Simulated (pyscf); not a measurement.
This saddle point was located with ωB97X-D3(BJ)/def2-SVP in PySCF.

```
C
F 1 1.3382
C 1 1.3698 2 119.95
F 3 1.3232 1 120.56 2 27.23
H 3 1.0931 4 115.28 1 -165.93
H 1 1.0952 2 115.11 3 -148.61
C 1 1.8594 6 99.91 2 108.19
F 7 1.3207 1 112.05 6 165.70
F 7 1.3277 8 106.04 1 120.67
```

Surface: singlet, charge 0. Lowest wavenumbers (cm⁻¹): 478i, 78, 148, 193.

Question: What reaction is this the transition state of?

Answer: F–CH=CH–F + F–C:–F [singlet] ⇌ cyclic C₃H₂F₄ (SMILES FC1C(F)C1(F)F), a cycloaddition read from left to right: none broken and C–C, C–C formed. At ωB97M-D3(BJ)/def2-TZVP it lies +0.60 eV from the left side and +2.32 eV from the right (each side as separated species, with the alkene and the ring in their trans forms, whereas the two F–C–C–F fluorines are cis in this saddle; the cis alkene is in fact slightly more stable than the trans one). On the product side the descent ends in the cis ring, a stereoisomer 0.11 eV over the trans ring at ωB97X-D3(BJ). F–CH=CH–F lies 0.48 eV over its isomer H₂C=C(F)–F, and others may lie lower still (electronic energy, ωB97M-D3(BJ)). cyclic C₃H₂F₄ (SMILES FC1C(F)C1(F)F) lies 0.74 eV over its isomer F–CH=C(F)–CH(F)–F, and others may lie lower still (electronic energy, ωB97M-D3(BJ)). This is the saddle that the search found; another between the same sides may lie lower. The saddle was located on a restricted solution, which is unstable towards spin polarisation here, so biradical character is likely and single-reference numbers are less safe.
